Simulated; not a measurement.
`C=C/C=C/C` + H₂O → `C=C/C=C\O` + CH₄  (formal hydrolysis of a C–C bond)

Calculated with an electronic-structure code (gas phase, PBE0-D4/def2-TZVP geometries, no zero-point term in ΔE). CBS: MP2 limit from def2 TZ/QZ plus the TZ coupled-cluster correction, frozen cores. This one scheme is used for every species. Double bonds are as drawn, so ΔE can hold a change between cis and trans. DFT in def2-TZVPP. B3LYP here is the variant with VWN-RPA as its local correlation; programs differ in this. One conformer a species, not always the lowest.

| level | ΔE (kJ/mol) | difference from CCSD(T)/CBS |
| --- | --- | --- |
| PBE-D4 | 12.1 | -17.9 |
| B3LYP-D4 | 16.0 | -14.0 |
| ωB97X-V | 18.0 | -12.0 |
| ωB97M-V | 20.1 | -9.9 |
| B2PLYP | 18.9 | -11.1 |
| r2SCAN | 11.5 | -18.5 |
| B3LYP | 13.7 | -16.3 |
| HF/def2-TZVPP | 22.3 | -7.7 |
| MP2/def2-TZVPP | 29.5 | -0.5 |
| SCS-MP2/def2-TZVPP | 27.3 | -2.7 |
| CCSD/def2-TZVPP | 27.3 | -2.7 |
| HF/def2-QZVPP | 23.1 | -6.9 |
| MP2/def2-QZVPP | 32.2 | 2.2 |
| SCS-MP2/def2-QZVPP | 30.0 | 0.0 |
| MP2/CBS(def2) | 33.7 | 3.7 |
| CCSD/CBS(def2) | 31.5 | 1.5 |
| CCSD(T)/CBS | 30.0 | 0 |

Largest T1 diagnostic among the species: 0.012.

In def2-TZVPP, CCSD(T) changes the Hartree–Fock value by +3.5 kJ/mol (the triples alone add −1.5 kJ/mol) and MP2 changes it by +7.2 kJ/mol. From PBE to PBE0 (25 % exact exchange), in def2-TZVPP and without D4, ΔE moves by +6.4 kJ/mol.

CCSD(T)/CBS has its own doubt, a few kJ/mol and more with outer-core shells, so smaller differences from it don't rank the levels.

Wall-clock times of runs on species here (3 to 13 atoms): B97M-V/def2-TZVPP single point (3 runs), 0.55 to 8.5 s each on 2 to 4 threads; PBE0-D4/def2-TZVP vibrational analysis (3 runs), 0.8 s to 2.5 min each on 2 to 4 threads; wB97M-V/def2-TZVPP single point (4 runs), 0.55 to 10 s each on 2 to 4 threads; MP2/def2-QZVPP single point, 26 s on 4 threads. They ran on AMD EPYC 7R13 or Arm Neoverse V1 (where recorded). Some hosts were shared, and the program was a development build.
